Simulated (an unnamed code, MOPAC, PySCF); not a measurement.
Quantity: vertical ionisation energy (energy after one electron is removed minus that of the parent at the parent's geometry), in eV, for 25 gas-phase cases. Each level is set beside frozen-core CCSD(T)/cc-pVTZ (unnamed code) at the same geometry; that level has limits of its own, so these are differences and not errors against nature. The cases were drawn at random from main-group species without core potentials whose T1 diagnostic is under 0.02 (0.04 for open shells) and whose DFT solution showed no instability where it was tested. HF, MP2 and DFT values come from PySCF or the unnamed code, semi-empirical ones (differences of heats of formation) from MOPAC.

```json
[
 {"case": "`C#C[SiH]=[SiH2]`", "reference level": "7.92", "PBE-D3(BJ)/def2-TZVP": "7.80"},
 {"case": "`O[SiH2][SiH2]O`", "reference level": "10.24", "PBE-D3(BJ)/def2-TZVP": "9.70"},
 {"case": "`C#N`", "reference level": "13.69", "PBE-D3(BJ)/def2-TZVP": "13.74"},
 {"case": "`CO`", "reference level": "10.94", "PBE-D3(BJ)/def2-TZVP": "10.63"},
 {"case": "`C=[Si]1CC1`", "reference level": "8.42", "PBE-D3(BJ)/def2-TZVP": "8.39"},
 {"case": "`CN(C)C`", "reference level": "8.33", "PBE-D3(BJ)/def2-TZVP": "8.14"},
 {"case": "`O`", "reference level": "12.46", "PBE-D3(BJ)/def2-TZVP": "12.67"},
 {"case": "`C=[Si](O)[SiH3]` (Si–Si–O–H torsion 180°)", "reference level": "8.12", "PBE-D3(BJ)/def2-TZVP": "8.10"},
 {"case": "`NBCN`", "reference level": "9.08", "PBE-D3(BJ)/def2-TZVP": "8.68"},
 {"case": "`C1=C[SiH2]C1`", "reference level": "9.99", "PBE-D3(BJ)/def2-TZVP": "9.66"},
 {"case": "`C=C[SiH]=C` (C–C–Si–C torsion 2°)", "reference level": "8.18", "PBE-D3(BJ)/def2-TZVP": "8.12"},
 {"case": "`C#C[SiH2]C`", "reference level": "10.61", "PBE-D3(BJ)/def2-TZVP": "9.96"},
 {"case": "`OC(=[SiH2])[SiH3]` (H–O–C–Si torsion 161°)", "reference level": "8.01", "PBE-D3(BJ)/def2-TZVP": "7.85"},
 {"case": "`F[SiH2][SiH2][SiH3]` (F–Si–Si–Si torsion 53°)", "reference level": "10.12", "PBE-D3(BJ)/def2-TZVP": "9.67"},
 {"case": "`C=C=C[SiH3]`", "reference level": "9.73", "PBE-D3(BJ)/def2-TZVP": "9.49"},
 {"case": "`[SiH3]C1C=C1`", "reference level": "9.34", "PBE-D3(BJ)/def2-TZVP": "9.04"},
 {"case": "`C=C=O`", "reference level": "9.66", "PBE-D3(BJ)/def2-TZVP": "9.72"},
 {"case": "`[SiH2]=C=C=[SiH2]`", "reference level": "7.19", "PBE-D3(BJ)/def2-TZVP": "7.15"},
 {"case": "`CSC`", "reference level": "8.66", "PBE-D3(BJ)/def2-TZVP": "8.48"},
 {"case": "`BC`", "reference level": "12.07", "PBE-D3(BJ)/def2-TZVP": "11.31"},
 {"case": "`C1COC1`", "reference level": "9.74", "PBE-D3(BJ)/def2-TZVP": "9.28"},
 {"case": "`C/[SiH]=[SiH]/O` (Si–Si–O–H torsion 129°)", "reference level": "7.60", "PBE-D3(BJ)/def2-TZVP": "7.44"},
 {"case": "`C=[SiH][SiH2]O` (C–Si–Si–O torsion -11°, Si–Si–O–H torsion -47°)", "reference level": "8.67", "PBE-D3(BJ)/def2-TZVP": "8.60"},
 {"case": "`CC#C[SiH3]`", "reference level": "10.13", "PBE-D3(BJ)/def2-TZVP": "9.60"},
 {"case": "`N`", "reference level": "10.85", "PBE-D3(BJ)/def2-TZVP": "10.97"}
]
```

Task: How far do PBE and the other levels lie from the reference level over this set, and where does PBE do worst and best?

Result: 
```
level                                            cases  mean signed difference  mean absolute difference  largest
-----------------------------------------------  -----  ----------------------  ------------------------  -------
B3LYP-D3(BJ)/def2-TZVP                              11                  -0.048                     0.121   +0.230
PBE-D3(BJ)/def2-TZVP                                25                  -0.222                     0.256    -0.76
PBE0-D4/def2-TZVP                                    4                  -0.162                     0.162   -0.203
TPSSh-D3(BJ)/def2-TZVP                               5                  -0.212                     0.212   -0.347
frozen-core MP2/cc-pVTZ                             25                  +0.143                     0.157    +0.44
B3LYP/6-31G*                                        25                  -0.264                     0.264    -0.52
PBE/6-31G*                                          23                  -0.365                     0.365    -0.84
SVWN5/6-31G*                                        20                  -0.139                     0.230    -0.86
minus the HOMO energy of AM1                        25                  +0.225                     0.346    -1.06
minus the HOMO energy of B3LYP-D3(BJ)/def2-TZVP     11                   -2.81                      2.81    -3.85
minus the HOMO energy of B3LYP/6-31G*               25                   -2.93                      2.93    -4.56
minus the HOMO energy of HF/3-21G                   25                  +0.182                     0.365    +1.11
minus the HOMO energy of HF/6-31G*                  25                  +0.206                      0.47    +1.32
minus the HOMO energy of HF/STO-3G                  25                   -2.18                      2.18    -4.49
minus the HOMO energy of PBE-D3(BJ)/def2-TZVP       25                   -3.63                      3.63    -5.49
minus the HOMO energy of PBE0-D4/def2-TZVP           4                   -2.02                      2.02    -2.30
minus the HOMO energy of PM3                        25                  -0.217                     0.385    -1.22
minus the HOMO energy of PM6                        25                   -0.45                      0.52    -1.85
minus the HOMO energy of PM7                        25                  +0.293                      0.46    +1.28
minus the HOMO energy of SVWN5/6-31G*               25                   -3.86                      3.86    -6.21
minus the HOMO energy of TPSSh-D3(BJ)/def2-TZVP      5                   -2.72                      2.72    -3.44
HF/6-31G*                                           24                   -1.32                      1.32    -1.75
HF/cc-pVTZ                                          25                   -1.30                      1.30    -1.74
```
PBE-D3(BJ)/def2-TZVP lies farthest off for `BC` (-0.76 eV); `C#C[SiH2]C` (-0.65 eV); `O[SiH2][SiH2]O` (-0.54 eV). It lies closest for `C=[Si](O)[SiH3]` (Si–Si–O–H torsion 180°) (-0.012 eV); `C=[Si]1CC1` (-0.027 eV); `[SiH2]=C=C=[SiH2]` (-0.046 eV).
